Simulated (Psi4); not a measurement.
**HCl (hydrogen chloride): HF/def2-SVP**

What is the vertical electron affinity of HCl (hydrogen chloride) at HF/def2-SVP? The job is set up through a Python script.

The results are computed with Psi4 1.11.

## Step 1: The molecule

The species is HCl (2 atoms), meant as a singlet with charge 0. SMILES: `Cl`. Geometry: relaxed at PBE0-D4/def2-TZVP.

Bond lengths: Cl1–H2 1.279 Å.

## Step 2: The energy at HF/def2-SVP

job.py

```python
import psi4

psi4.set_memory(1600000000)
psi4.set_num_threads(1)
psi4.core.set_output_file('clh.out', False)

mol = psi4.geometry("""
0 1
Cl     1.03179046    -0.33731611     0.53063510
H     -1.03179046     0.33731611    -0.53063510
units au
symmetry c1
""")

psi4.set_options({
    'basis': 'def2-SVP',
    'puream': True,
    'scf_type': 'pk',
})

e, wfn = psi4.energy("hf", return_wfn=True)
print(f'hf energy: {e:.10f} Eh')
```

Started as:

```console
python job.py
```

clh.out:

```text
[...]
  Running in c1 symmetry.
[...]
  Nuclear repulsion =    7.034776967508856
[...]
  Multiplicity = 1
[...]
  Nalpha       = 9
  Nbeta        = 9
[...]
    Number of basis functions: 23
[...]
   @RHF iter   1:  -459.91792367473016   -1.46104e-01   7.13621e-03 ADIIS/DIIS
[...]
   @RHF iter   7:  -459.93825915456335   -1.03842e-09   2.77288e-07 DIIS
[...]
    Orbital Energies [Eh]
    ---------------------
    Doubly Occupied:
       1A   -104.795078     2A    -10.557245     3A     -8.032530
       4A     -8.029035     5A     -8.029035     6A     -1.102364
       7A     -0.612956     8A     -0.464739     9A     -0.464739
[...]
  @RHF Final Energy:  -459.93825915456335
   => Energetics <=
    Nuclear Repulsion Energy =              7.0347769675088561
    One-Electron Energy =                -649.7706366743595936
    Two-Electron Energy =                 182.7976005522873777
    Total Energy =                       -459.9382591545634114
[...]
 Multipole Moments:
 ------------------------------------------------------------------------------------
     Multipole            Electronic (a.u.)      Nuclear  (a.u.)        Total (a.u.)
 ------------------------------------------------------------------------------------
 L = 1.  Multiply by 2.5417464519 to convert [e a0] to [Debye]
 Dipole X            :         -0.0000000           -0.0000000           -0.0000000
 Dipole Y            :          0.0000000           -0.0000000            0.0000000
 Dipole Z            :          0.6420456           -1.1980385           -0.5559929
 Magnitude           :                                                    0.5559929
[...]
```

The script printed:

```text
hf energy: -459.9382591546 Eh
```

Wall time 2.5 s (1 thread of AMD EPYC 7B13 (Zen 3), shared host); peak memory 0.18 GiB.

## Step 3: The doublet anion, same level

calc.py

```python
import psi4

psi4.set_memory('1600 MB')
psi4.set_num_threads(1)
psi4.core.set_output_file('psi4.out', False)

molecule = psi4.geometry("""
-1 2
Cl     1.03179046    -0.33731611     0.53063510
H     -1.03179046     0.33731611    -0.53063510
units bohr
symmetry c1
""")

psi4.set_options({
    'basis': 'def2-SVP',
    'reference': 'uhf',
    'puream': True,
    'scf_type': 'pk',
    'maxiter': 100,
})

energy_value, wavefunction = psi4.energy('scf', return_wfn=True)
print(f'total energy {energy_value:.8f} hartree = {energy_value * 27.211386:.5f} eV')
for k, v in sorted(psi4.core.scalar_variables().items()):
    print(f'{k:45s} {v:18.10f}')
```

Started as:

```console
python calc.py
```

psi4.out:

```text
[...]
  Running in c1 symmetry.
[...]
  Nuclear repulsion =    7.034776967508856
[...]
  Multiplicity = 2
[...]
  Nalpha       = 10
  Nbeta        = 9
[...]
    Number of basis functions: 23
[...]
   @UHF iter   1:  -459.76829821214693    3.52121e-03   8.75987e-03 DIIS/ADIIS
[...]
   @UHF iter   8:  -459.79262878931104   -1.29695e-08   9.13293e-07 DIIS
[...]
   @S^2 Observed:                7.525830894E-01
[...]
    Orbital Energies [Eh]
    ---------------------
    Alpha Occupied:
       1A   -104.464165     2A    -10.231690     3A     -7.709560
       4A     -7.702205     5A     -7.702205     6A     -0.811458
       7A     -0.334475     8A     -0.177805     9A     -0.177805
      10A      0.128875
    Alpha Virtual:
      11A      0.805480    12A      0.980124    13A      1.248837
      14A      1.248837    15A      1.336313    16A      1.336313
      17A      1.381873    18A      1.405868    19A      1.405868
      20A      1.726894    21A      2.173493    22A      2.173493
      23A      2.914488
[...]
  @UHF Final Energy:  -459.79262878931104
   => Energetics <=
    Nuclear Repulsion Energy =              7.0347769675088561
    One-Electron Energy =                -655.3023218722315733
    Two-Electron Energy =                 188.4749161154117019
    Total Energy =                       -459.7926287893110384
  UHF NO Occupations:
  HONO-2 :    8  A 1.9998792
  HONO-1 :    9  A 1.9990079
  HONO-0 :   10  A 1.0000000
  LUNO+0 :   11  A 0.0009921
  LUNO+1 :   12  A 0.0001208
[...]
 Multipole Moments:
 ------------------------------------------------------------------------------------
     Multipole            Electronic (a.u.)      Nuclear  (a.u.)        Total (a.u.)
 ------------------------------------------------------------------------------------
 L = 1.  Multiply by 2.5417464519 to convert [e a0] to [Debye]
 Dipole X            :          0.0000000           -0.0000000            0.0000000
 Dipole Y            :         -0.0000000           -0.0000000           -0.0000000
 Dipole Z            :          2.6996305           -1.1980385            1.5015920
 Magnitude           :                                                    1.5015920
[...]
```

Standard output:

```text
total energy -459.79262879 hartree = -12511.59470 eV
CURRENT ENERGY                                   -459.7926287893
CURRENT REFERENCE ENERGY                         -459.7926287893
DD SOLVATION ENERGY                                 0.0000000000
HF KINETIC ENERGY                                 460.4130480726
HF POTENTIAL ENERGY                              -920.2056768619
HF TOTAL ENERGY                                  -459.7926287893
HF VIRIAL RATIO                                     1.9986524724
NUCLEAR REPULSION ENERGY                            7.0347769675
ONE-ELECTRON ENERGY                              -655.3023218722
PCM POLARIZATION ENERGY                             0.0000000000
PE ENERGY                                           0.0000000000
SCF ITERATION ENERGY                             -459.7926287893
SCF ITERATIONS                                      8.0000000000
SCF TOTAL ENERGY                                 -459.7926287893
TWO-ELECTRON ENERGY                               188.4749161154
```

Run time: 2.3 s. Hardware: 1 thread of AMD EPYC 7B13 (Zen 3), shared host; peak memory 0.18 GiB.

## Step 4: Outcome

Level: HF/def2-SVP.

| quantity | value |
| --- | --- |
| singlet HCl: total energy | -459.93826 Eh |
| singlet HCl: dipole moment | 1.41 D |
| singlet HCl: HOMO energy | -12.65 eV |
| singlet HCl: LUMO energy | 4.41 eV |
| singlet HCl: HOMO–LUMO gap | 17.06 eV |
| doublet anion: total energy | -459.79263 Eh |
| doublet anion: HOMO energy (highest over α and β) | 3.51 eV |
| doublet anion: LUMO energy (lowest over α and β) | 13.65 eV |
| doublet anion: ⟨S²⟩ | 0.753 |
| vertical electron affinity (to the doublet anion) | -3.963 eV |

**Reading.** The anion lies 3.96 eV (382 kJ/mol) above the neutral: the electron isn't bound at this level, and such a value depends on the basis. Without diffuse functions anions come out too high. Hartree–Fock misses the correlation that binds many anions. The HOMO (doublet anion) lies at positive energy, 3.51 eV: the electron is unbound at this level or held by a compact basis; values depend on the basis.
